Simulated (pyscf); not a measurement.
PySCF, gas phase, ωB97X-D3(BJ)/def2-SVP geometries.

Question: For H₂S + Cl–HfH(Cl)–Cl → HS–Hf(Cl)(Cl)–Cl + hydrogen (H₂), a four-centre exchange (singlet surface; H–S, H–Hf broken, Hf–S, H–H formed), PBE/def2-TZVP gives ΔE‡ = -4.7 kcal/mol and ΔE = -28.8 kcal/mol (zero: the separated reactants). In which direction and how far do B3LYP-D3(BJ)/def2-TZVP, M06-2X/def2-TZVP, ωB97M-D3(BJ)/def2-TZVP move these?

Answer: B3LYP-D3(BJ): ΔE‡ = -1.3 kcal/mol, ΔE = -28.9 kcal/mol; M06-2X: ΔE‡ = 0.6 kcal/mol, ΔE = -29.9 kcal/mol; ωB97M-D3(BJ): ΔE‡ = 2.0 kcal/mol, ΔE = -26.3 kcal/mol. PBE's barrier lies under all of them, by 3.3 to 6.6 kcal/mol. Its reaction energy lies among theirs. Low barriers are usual for a GGA, whose delocalisation error favours stretched bonds, but here the range-separated hybrid ωB97X-D3(BJ) gives nearly the same barrier as PBE, so these values don't show that error to be the cause. On the reactant side the descent ends in an adduct with a Hf–S contact, which lies under both the separated species and the saddle at ωB97X-D3(BJ)/def2-TZVP. At PBE, B3LYP-D3(BJ) the saddle lies under the separated reactants, which points to a path from their complex (located at ωB97X-D3(BJ) alone). What is counted as formed (Hf–S) is already present as a longer contact in the reactant adduct; forming that adduct is a step of its own. At the saddle there is also a short H–Hf contact that neither side keeps. At ωB97X-D3(BJ)/def2-TZVP the barrier from the zero used here is -4.8 kcal/mol. This is the saddle that the search found; another between the same sides may lie lower. Elements past Kr carry the def2 core potentials, without spin-orbit coupling.
